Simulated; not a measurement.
Molecule: sum formula SiH3S3, charge 0, multiplicity 2. It need not be the lowest isomer of its formula. SMILES: [Si](S)(S)S
Coordinates optimised at B3LYP-D3(BJ)/def2-TZVP:
```xyz
7

S     -0.0926     1.5130    -1.3552
Si     0.2710    -0.3622    -0.3462
S      1.4256    -0.1773     1.4768
S     -1.7185    -0.9920     0.1589
H      1.0980     2.0292    -1.0063
H      2.6143    -0.2266     0.8486
H     -1.3380    -2.2311     0.5178
```
Charge 0, spin multiplicity 2.


Wanted: enthalpy of formation at 298 K (from the atomisation energy, B3LYP-D3(BJ)/def2-TZVP harmonic zero-point and thermal terms from the program, and the atoms' enthalpies of formation in the G2/97 table, which holds older values for B and Si; no spin-orbit terms, and no core term in the frozen-core levels), in kJ/mol. Cores are frozen in the correlated levels unless marked. Open shells are spin-unrestricted. Spin-orbit coupling is left out. Non-relativistic. The coupled-cluster limit lacks core correlation, which all-electron functionals hold. CBS(X,Y): correlation extrapolated as X^-3; Hartree-Fock from the larger set.

| level | program | enthalpy of formation at 298 K (kJ/mol) |
|---|---|---|
| HF/6-31G* | unnamed code | 701.4 |

Task: Predict the CCSD(T)/CBS(aug-cc-pV(T+d)Z,aug-cc-pV(Q+d)Z) result.

Result: -39.5 kJ/mol, so HF/6-31G* differs from it by 740.9 kJ/mol.
